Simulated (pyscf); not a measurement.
Routes from `[PH2][PH2]` + `[GaH3]`

Candidate steps break at most two bonds and form at most two. Each was searched with GFN2-xTB (tblite) first. Structures and frequencies: ωB97X-D3(BJ)/def2-SVP in PySCF. Energies: ωB97M-D3(BJ)/def2-TZVP, kcal/mol, from the separated reactants, singlet surface; ΔG‡ with ideal gas, 1 atm, RRHO with modes under 100 cm⁻¹ raised to 100, one conformer, R ln 2 for chiral ones without a mode under 150 cm⁻¹.

```json
[
 {"products": "H₂P–PH–GaH₂ + H₂", "type": "four-centre exchange", "ΔE‡": "26.9", "ΔE": "-8.5", "ΔG‡ 298 K": "36.0", "ΔG‡ 900 K": "55.2", "ν‡ (cm⁻¹)": "1417i"},
 {"products": "H₂P–GaH₂ + PH₃", "type": "four-centre exchange", "ΔE‡": "32.5", "ΔE": "-11.4", "ΔG‡ 298 K": "43.7", "ΔG‡ 900 K": "64.3", "ν‡ (cm⁻¹)": "816i"}
]
```

Row 1: On the reactant side the descent ends in an adduct with a Ga–P contact (not fully relaxed), 19.8 kcal/mol under the separated species and 41.0 kcal/mol under the saddle at ωB97X-D3(BJ)/def2-TZVP. Row 2: On the reactant side the descent ends in an adduct with a Ga–P contact, 19.8 kcal/mol under the separated species and 46.6 kcal/mol under the saddle at ωB97X-D3(BJ)/def2-TZVP. On the product side the descent ends in an adduct with a Ga–P contact (not fully relaxed), 16.5 kcal/mol under the separated products and 55.9 kcal/mol under the saddle at ωB97X-D3(BJ)/def2-TZVP. 

Plain bond fissions and candidates not yet searched are not listed, and one of them may be faster. Each barrier is that of the saddle found; lower ones may exist. Elements up to Kr have no core potential and no relativistic terms here.
